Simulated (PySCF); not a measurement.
Work out the structure from these simulated measurements.

Elements present: C, H and N. Monoisotopic mass: 79.0422 u.

| Property | Result |
| --- | --- |
| 13C NMR | chemical shifts (computed TMS as zero) by class: 123.2 (1 C), 27.0 (1 C), 26.3 (1 C), 7.5 (2 C) ppm [GIAO PBE0/pcSseg-1] |
| UV, first state | lowest singlet excitation: 7.45 eV (166 nm, f = 0.000) [TDDFT PBE0/def2-SVPD] |
| Polarisability | 55.6 au [PBE0/def2-SVPD] |
| NMR, other nuclei | isotropic shieldings of nuclei other than C and H, by class: -31 (1 N) ppm [GIAO PBE0/pcSseg-1] |
| Dipole | 4.69 D [PBE0/def2-SVPD] |
| Triplet | lowest triplet excitation (Tamm–Dancoff): 6.24 eV [TDA PBE0/def2-SVPD] |
| UV, strongest line | among the 6 lowest singlet transitions: S4 at 7.92 eV (156 nm, f = 0.049) [TDDFT PBE0/def2-SVPD] |
| Rotational structure | rotational constants A, B, C: 9.569, 2.937, 2.666 GHz [GFN2-xTB] |
| 1H NMR | chemical shifts (computed TMS as zero) by class: 2.31 (2 H), 2.10 (1 H), 1.33 (1 H), 1.27 (1 H) ppm [GIAO PBE0/pcSseg-1] |

Gas-phase values; electronic properties from PySCF, density fitting. Levels stand in brackets. NMR shifts are as computed; neighbouring signals can stand in another order in a measured spectrum. Geometry: GFN2-xTB; no solvent, vibrations or thermal averaging. NMR classes are plain means over equivalent atoms (diastereotopic ones count apart unless rotation or inversion swaps them), as if these changed places fast.

Task: Which formula fits the mass and the elements?

Result: C5H5N (calculated 79.0422). No other formula that holds each of these elements comes within 0.0003 u with a fitting electron parity and a possible valence count.

Task: What is the compound? Reason from the data.

Result: Numbering: `[N:1]#[C:2][C@H:3]1[C@H:4]2[CH2:5][C@@H:6]12`. Its formula, C5H5N, gives 4 degrees of unsaturation: 2 rings and 2 π bonds in the structure found. 5 carbons fall into 4 classes; from least to most shielded: nitrile carbon [C2] (123.2 ppm), three-membered-ring carbon [C5] (27.0 ppm), sp3 carbon next to a nitrile [C3] (26.3 ppm), sp3 carbon at a ring junction [C4/C6] (7.5 ppm, 2 C). Hydrogen classes from least to most shielded: 2 H on 2 like atoms (sp3 carbon at a ring junction), C4/C6 (2.31 ppm), 1 H on an sp3 carbon next to a nitrile, C3 (2.10 ppm), 1 H on a three-membered-ring carbon, C5 (1.33 ppm), 1 H on a three-membered-ring carbon, C5 (1.27 ppm). The other shieldings belong to: -31 ppm, nitrile nitrogen [N1]. The optimised geometry has point group Cs and is an asymmetric top. Structure: `N#C[C@H]1[C@H]2C[C@@H]12`. Computed isomers that give other values at the same levels: `c1ccncc1` (13C chemical shifts (computed TMS as zero) by class: 156.1 (2 C), 141.4 (1 C), 128.5 (2 C) ppm); `CC#C[C@@H]1C=N1` (13C chemical shifts (computed TMS as zero) by class: 173.8 (1 C), 88.7 (1 C), 79.2 (1 C), 15.1 (1 C), 4.6 (1 C) ppm); `N#C[C@]12C[C@H]1C2` (13C chemical shifts (computed TMS as zero) by class: 123.6 (1 C), 37.9 (2 C), 16.5 (1 C), -6.6 (1 C) ppm). The assignments are read from this structure; whether some other isomer fits the data as well wasn't checked.

Wall-clock times with 11 atoms in the input: PBE0/pcSseg-1 NMR shielding (4 runs), 7 to 20 s each; TDDFT PBE0/def2-SVPD, 14 s. They ran on one thread of various Arm Neoverse and Intel Xeon processors (where recorded). The times give a sense of scale, and aren't a controlled comparison. Some hosts were shared with other jobs, which can slow a run.
